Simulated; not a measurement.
Trial structure: LiF, multiplicity 1.

```xyz
2

Li    -0.3879    -0.3324    -0.5546
F      0.3879     0.3324     0.5546
```
Charge 0, spin multiplicity 1.

**Question.** Does this structure survive relaxation with PBE0/def2-TZVP, unrestricted, and what comes out?

**Answer.** After 5 energy evaluations the energy has fallen by 2.25 kJ/mol and the intended bonds are there. The end point (C∞v): minimum.

Final geometry:
```xyz
2

Li    -0.4011    -0.3437    -0.5735
F      0.4011     0.3437     0.5735
```

No other multiplicity that converged ends lower. At the end point <S²> = 0.00. Bonds are judged by distance (1.2 times the sum of covalent radii, 1.32 for bridging hydrogen, 1.5 where pieces are held stiffly; atoms across a flat four-ring of two O, N, S or halogen bridges, and doubly bridged s-block atoms, are not joined).
